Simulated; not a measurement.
C4H5ClO can be A, `CC(=C=O)CCl`, or B, `C=C(Cl)C(C)=O`.

Computed with an electronic-structure code on PBE0-D4/def2-TZVP structures; ΔE is electronic, products minus reactants. CCSD(T)/CBS adds triple-zeta CCSD(T) − MP2 to the extrapolated MP2 energy (def2 sets, frozen cores). Functionals use def2-TZVPP. One conformer a species, not always the lowest.

A:

```xyz
11

C    -0.987    0.889   -0.385
C    -0.055   -0.275   -0.206
C     0.043   -1.210   -1.123
O     0.113   -2.046   -1.921
C     0.828   -0.357    0.981
Cl    2.127    0.905    0.970
H    -1.567    0.808   -1.304
H    -0.420    1.824   -0.422
H    -1.688    0.950    0.453
H     0.268   -0.172    1.898
H     1.338   -1.315    1.060
```

B:

```xyz
11

C     0.578    1.517    0.197
C    -0.551    0.949   -0.212
Cl   -1.890    1.901   -0.715
C    -0.767   -0.533   -0.276
C     0.373   -1.420    0.152
O    -1.814   -0.986   -0.657
H     0.694    2.593    0.227
H     1.416    0.909    0.512
H     0.055   -2.456    0.049
H     1.256   -1.247   -0.466
H     0.649   -1.227    1.191
```

(1) Which is lower in electronic energy at CCSD(T)/CBS, and by how much? (Best estimate.)

(2) Give E(B) − E(A) in kJ/mol with PBE0-D4, CCSD(T)/def2-TZVPP, B2PLYP, PBE-D4, r2SCAN-D4, MP2/def2-TZVPP, HF/def2-TZVPP. (Best estimate.)

Largest T1 diagnostic: 0.013.

Answers

(1) The calculation gave: B, by 18.4 kJ/mol.

(2) Computed: PBE0-D4 -6.4, CCSD(T)/def2-TZVPP -16.5, B2PLYP -7.9, PBE-D4 -3.7, r2SCAN-D4 -7.3, MP2/def2-TZVPP -8.3, HF/def2-TZVPP -12.5. None reverses the order clearly.

From PBE to PBE0 (25 % exact exchange), in def2-TZVPP and without D4, E(B) − E(A) moves by −3.1 kJ/mol.

Wall-clock times of runs on species here (11 atoms): PBE-D4/def2-TZVPP single point (2 runs), 2.5 to 2.8 s each; PBE0-D4/def2-TZVPP single point (2 runs), 3.1 to 3.3 s each; r2SCAN-D4/def2-TZVPP single point (2 runs), 4.6 to 6 s each; PBE0-D4/def2-TZVP relaxation (2 runs), 24 to 31 s each; CCSD(T)/def2-TZVPP single point (2 runs), 3.9 to 4.4 min each. They ran on 4 threads of Arm Neoverse V1 or Arm Neoverse V2. The hosts were shared, so the times are rough. The program was a development build.
